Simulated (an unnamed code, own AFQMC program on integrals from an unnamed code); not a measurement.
# Where AFQMC and coupled cluster stand for C₄H₉AlO, singlet

```yaml
atoms:
  - { symbol: C, position_ang: [-2.0289, -1.9031, 1.6380] }
  - { symbol: C, position_ang: [-1.2982, -1.4074, 0.6352] }
  - { symbol: O, position_ang: [-0.5115, -0.3311, 0.7410] }
  - { symbol: Al, position_ang: [0.5462, 0.5975, -0.2604] }
  - { symbol: C, position_ang: [1.3935, 2.0991, 0.6406] }
  - { symbol: C, position_ang: [0.7633, 0.0420, -2.1202] }
  - { symbol: H, position_ang: [-2.6481, -2.7862, 1.4754] }
  - { symbol: H, position_ang: [-2.0188, -1.4371, 2.6261] }
  - { symbol: H, position_ang: [-1.3211, -1.8902, -0.3553] }
  - { symbol: H, position_ang: [1.9738, 2.7392, -0.0422] }
  - { symbol: H, position_ang: [0.6435, 2.7303, 1.1454] }
  - { symbol: H, position_ang: [2.0796, 1.7426, 1.4278] }
  - { symbol: H, position_ang: [1.1478, -0.9900, -2.1899] }
  - { symbol: H, position_ang: [-0.2006, 0.0514, -2.6574] }
  - { symbol: H, position_ang: [1.4578, 0.6926, -2.6750] }
```

Basis def2-SVP. Noble-gas cores (and the filled d shells of Ga–Kr and In–Xe) are frozen. AFQMC by an in-house program on the Cholesky factors that the unnamed code writes for its CCSD(T) run. ph-AFQMC/CISD is guided by a CISD state made of CCSD amplitudes; releasing the constraint for a short imaginary time cuts its bias at the price of noise, slowly where states lie close. Error bars are statistical, one sigma.

Determinant: RHF, the one that the program's search chose, which needn't be the lowest solution. The geometry is a PBE0/def2-SVP stationary point of this or a neighbouring charge and spin state.

No full CI on the walks' own integrals is used here. The released AFQMC energy serves as the reference, which it does only where one determinant dominates, the energy is flat over the last release times and near the phaseless one (40 meV or 2 meV an electron, half that with transition metals). On small molecules, where full CI could be run and the noise was under 10 meV, such values lay within 10 meV of it in 19 cases of 20, a flattering rate, since the rule was set on those same cases; what remains of the bias isn't in the error bar.

Cautions: the released value is read at 0.60 1/Eh with a noise of 24 meV, more than in the cases checked (meV from the phaseless value at times in 1/Eh: -25 ± 17 at 0.20, 1 ± 18 at 0.40, -15 ± 24 at 0.60).

```
T1 diagnostic                               : 0.0123
weight of the determinant in the CISD state : 0.745
size of the correlated space                : 34 electrons in 123 orbitals
```

| level | correlation energy (eV) |
| --- | --- |
| MP2 | -21.7713 |
| CCSD | -23.5017 |
| CCSD(T) | -24.2102 |

(1) Estimate where AFQMC with the constraint released lies against CCSD(T) on the same integrals.

(1) 10.1 ± 2.4 kJ/mol below CCSD(T).

Reference: AFQMC with the constraint released, correlation energy -24.314 ± 0.024 eV.

```tsv
level	E − E(reference) (kJ/mol)	share of correlation (%)
CCSD(T)	10.1 ± 2.4	99.57
ph-AFQMC/CISD	1.5 ± 2.8	99.94
```

Released energies are given only where the last usable release times agree within the noise; a slower fall can still hide under it.

Wall-clock times with 15 atoms in the input: CCSD(T)/def2-SVP in the unnamed code, 4 s on one NVIDIA H100 GPU, with one thread of AMD EPYC 7R13 (Zen 3). The times give a sense of scale. The hosts and some GPUs were shared, so the times are rough. The unnamed code was a development build.
